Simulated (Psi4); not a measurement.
# P2H4: levels of theory compared

Aim: a comparison of 3 runs (HF/STO-3G, PBE0/pcseg-1, MP2/6-31+G*) of P2H4. 

The results are computed with Psi4 1.11.

3 further runs of the same task are left out: 3 set aside as unsound or not needed.

### 1 The system as given

P2H4: 6 atoms, total charge 0, spin state singlet. The shape is that of a GFN2-xTB optimisation.

Bond lengths: P1–P2 2.153 Å, P1–H3 1.396 Å, P1–H4 1.395 Å, P2–H5 1.396 Å, P2–H6 1.397 Å. Angles: P1–P2–H5 94.0°, P1–P2–H6 93.9°, P2–P1–H3 93.7°, P2–P1–H4 93.8°, H5–P2–H6 92.1°, H3–P1–H4 92.1°.

### 2 Energy and gradient at HF/STO-3G (run 1)

Input file input.dat:

```
memory 1600 mb

molecule molecule1 {
  0 1
  P
  P 1 2.153473
  H 1 1.396488 2 93.71566
  H 1 1.395376 3 92.08739 2 93.97581
  H 2 1.395565 1 93.98026 4 87.76944
  H 2 1.39653 5 92.05729 1 -94.02242
  units angstrom
  symmetry c1
}

set basis STO-3G
set puream true
set e_convergence 1e-09
set d_convergence 1e-08
set scf_type pk

gradient('hf')
```

The run is started by

```
$ psi4 -n 1 input.dat output.dat
```

output.dat:

```text
[...]
  Running in c1 symmetry.
[...]
  Nuclear repulsion =   91.209730661885587
[...]
  Multiplicity = 1
[...]
  Nalpha       = 17
  Nbeta        = 17
[...]
    Number of basis functions: 22
[...]
   @RHF iter   1:  -676.12968441745056   -1.74859e+00   4.31745e-03 ADIIS/DIIS
[...]
   @RHF iter   7:  -676.14005377811770   -1.11413e-11   9.04526e-09 DIIS
[...]
    Orbital Energies [Eh]
    ---------------------
    Doubly Occupied:
       1A    -78.916675     2A    -78.916491     3A     -7.237773
       4A     -7.235988     5A     -5.061292     6A     -5.060225
       7A     -5.059873     8A     -5.059071     9A     -5.057330
      10A     -5.057010    11A     -0.863542    12A     -0.721518
      13A     -0.488858    14A     -0.425724    15A     -0.377758
      16A     -0.359833    17A     -0.239208
[...]
  @RHF Final Energy:  -676.14005377811770
   => Energetics <=
    Nuclear Repulsion Energy =             91.2097306618855868
    One-Electron Energy =               -1122.4232325331563516
    Two-Electron Energy =                 355.0734480931531039
    Total Energy =                       -676.1400537781178173
[...]
  -Total Gradient:
     Atom            X                  Y                   Z
    ------   -----------------  -----------------  -----------------
       1        0.015465391980    -0.015529279978     0.009614401481
       2       -0.016267615586     0.014962920046    -0.010107296495
       3       -0.002098601199     0.009807690737     0.002622747680
       4       -0.009187956813     0.001717369916     0.002509839299
       5        0.002175804757    -0.009217120826    -0.002261408744
       6        0.009912976861    -0.001741579895    -0.002378283231
[...]
```

It took 1.3 s on 1 thread of Intel Xeon 6975P-C (Granite Rapids), shared host; peak memory 0.18 GiB.

### 3 Energy and gradient at PBE0/pcseg-1 (run 2)

Input file run_ase.py:

```python
import numpy as np
from ase.calculators.psi4 import Psi4
from ase import Atoms

a = Atoms(['P', 'P', 'H', 'H', 'H', 'H'], positions=[
    [-0.283120, -0.174900, -1.025310],
    [0.283570, 0.173040, 1.022920],
    [-1.638040, 0.064280, -0.786220],
    [-0.441740, -1.549570, -0.845880],
    [1.639250, -0.062150, 0.789640],
    [0.440080, 1.549300, 0.844850],
])
calc = Psi4(atoms=a, method='pbe0', basis='pcseg-1', memory='1600MB', num_threads=1, charge=0, multiplicity=1, label='calc')
calc.psi4.set_options({'puream': True, 'e_convergence': 1e-09, 'd_convergence': 1e-08, 'scf_type': 'pk', 'dft_radial_points': 99, 'dft_spherical_points': 590})
a.calc = calc

forces = a.get_forces()
print(f'energy: {a.get_potential_energy():.6f} eV')
print('forces / eV A^-1')
print(np.round(forces, 5))
```

The run is started by

```
$ python run_ase.py
```

calc.dat:

```text
[...]
  Running in c1 symmetry.
[...]
  Nuclear repulsion =   91.209731348264143
[...]
  Multiplicity = 1
[...]
  Nalpha       = 17
  Nbeta        = 17
[...]
    Number of basis functions: 56
[...]
   @RKS iter   1:  -684.74231557807411   -1.24782e-01   4.67332e-03 ADIIS/DIIS
[...]
   @RKS iter   9:  -684.79672789779215   -2.33058e-11   5.08327e-09 DIIS
[...]
  @RKS Final Energy:  -684.79672789779215
   => Energetics <=
    Nuclear Repulsion Energy =             91.2097313482641425
    One-Electron Energy =               -1128.0846138529095697
    Two-Electron Energy =                 388.1422646970863752
    DFT Exchange-Correlation Energy =     -36.0641100902330294
    Empirical Dispersion Energy =           0.0000000000000000
    VV10 Nonlocal Energy =                  0.0000000000000000
    Total Energy =                       -684.7967278977921524
[...]
  -Total Gradient:
     Atom            X                  Y                   Z
    ------   -----------------  -----------------  -----------------
       1       -0.006195547646    -0.005947792525     0.024976940082
       2        0.006457775839     0.005296988913    -0.025118272078
       3        0.013975779063    -0.002968090182    -0.000702872118
       4        0.001266877583     0.014777893424    -0.000212005373
       5       -0.014384901961     0.003073855596     0.000900357861
       6       -0.001119971597    -0.014232869323     0.000155881188
[...]
```

Standard output:

```text
energy: -18634.268111 eV
forces / eV A^-1
[[ 0.31859  0.30585 -1.28437]
 [-0.33207 -0.27238  1.29163]
 [-0.71866  0.15263  0.03614]
 [-0.06515 -0.75991  0.0109 ]
 [ 0.7397  -0.15806 -0.0463 ]
 [ 0.05759  0.73188 -0.00802]]
```

Run time: 6.9 s. Hardware: 1 thread of Intel Xeon 6975P-C (Granite Rapids), shared host; peak memory 0.72 GiB.

### 4 The energy at MP2/6-31+G(d) (spherical functions) (run 3)

Input file calc.py:

```python
import psi4

psi4.set_memory('1600 MB')
psi4.set_num_threads(1)
psi4.core.set_output_file('run.log', False)

m = psi4.geometry("""
0 1
P
P 1 2.153473
H 1 1.396488 2 93.71566
H 1 1.395376 3 92.08739 2 93.97581
H 2 1.395565 1 93.98026 4 87.76944
H 2 1.39653 5 92.05729 1 -94.02242
symmetry c1
no_reorient
no_com
""")

psi4.set_options({
    'basis': '6-31+G*',
    'puream': True,
    'e_convergence': 1e-09,
    'd_convergence': 1e-08,
    'scf_type': 'pk',
    'num_frozen_docc': 10,
    'mp2_type': 'conv',
})

energy_value = psi4.energy('mp2')
print(f'total energy {energy_value:.8f} hartree = {energy_value * 27.211386:.5f} eV')
```

The run is started by

```
$ python calc.py
```

run.log:

```text
[...]
  Running in c1 symmetry.
[...]
  Nuclear repulsion =   91.209730661885587
[...]
  Multiplicity = 1
[...]
  Nalpha       = 17
  Nbeta        = 17
[...]
    Number of basis functions: 52
[...]
   @RHF iter   1:  -683.70429637315203   -2.91008e-01   3.55287e-03 ADIIS/DIIS
[...]
   @RHF iter  10:  -683.74541116772423   -3.75167e-12   4.12888e-09 DIIS
[...]
  @RHF Final Energy:  -683.74541116772423
   => Energetics <=
    Nuclear Repulsion Energy =             91.2097306618855868
    One-Electron Energy =               -1127.5288199665430966
    Two-Electron Energy =                 352.5736781369333812
    Total Energy =                       -683.7454111677242281
[...]
 Multipole Moments:
 ------------------------------------------------------------------------------------
     Multipole            Electronic (a.u.)      Nuclear  (a.u.)        Total (a.u.)
 ------------------------------------------------------------------------------------
 L = 1.  Multiply by 2.5417464519 to convert [e a0] to [Debye]
 Dipole X            :         -0.0040224            0.0034321           -0.0005903
 Dipole Y            :         -0.0047718            0.0036139           -0.0011580
 Dipole Z            :         -0.0075254            0.0066904           -0.0008350
 Magnitude           :                                                    0.0015448
[...]
	SCS-MP2 Total Energy (a.u.)        :  -683.95524383169766
	SOS-MP2 Total Energy (a.u.)        :  -683.94208547779215
	SCSN-MP2 Total Energy (a.u.)       :  -683.81488727634462
[...]
	SOS-PI-MP2 Total Energy (a.u.)     :  -683.97486452947021
[...]
	MP2 Total Energy (a.u.)            :  -683.94878148783039
[...]
```

Standard output:

```text
total energy -683.94878149 hartree = -18611.19430 eV
```

Run time: 1.8 s. Hardware: 1 thread of Intel Xeon 6975P-C (Granite Rapids), shared host; peak memory 0.21 GiB.

### 5 All runs side by side

| run | level | integration grid | task | energy (Eh) | dipole moment (D) | HOMO energy (eV) | LUMO energy (eV) | wall time |
| --- | --- | --- | --- | --- | --- | --- | --- | --- |
| 1 | HF/STO-3G | – | gradient | -676.140054 | 0.00 | -6.51 | 10.38 | 1.3 s |
| 2 | PBE0/pcseg-1 | 99 radial × 590 angular | gradient | -684.796728 | 0.00 | -6.82 | 0.06 | 6.9 s |
| 3 | MP2/6-31+G* (spherical functions) | – | energy | -683.948781 | – | -9.25 | 1.74 | 1.8 s |

### 6 Summary of results

| quantity | value |
| --- | --- |
| run 3: total energy | -683.94878 Eh |
| run 3: HOMO energy (Hartree–Fock orbitals) | -9.25 eV |
| run 3: LUMO energy (Hartree–Fock orbitals) | 1.74 eV |
| run 3: HOMO–LUMO gap (Hartree–Fock orbitals) | 11.00 eV |
| run 3: correlation energy (10 core orbitals frozen) | -203.4 mEh |

In run 1 the basis is minimal, so the values are rough. All runs together took 10 s, the longest 6.9 s.
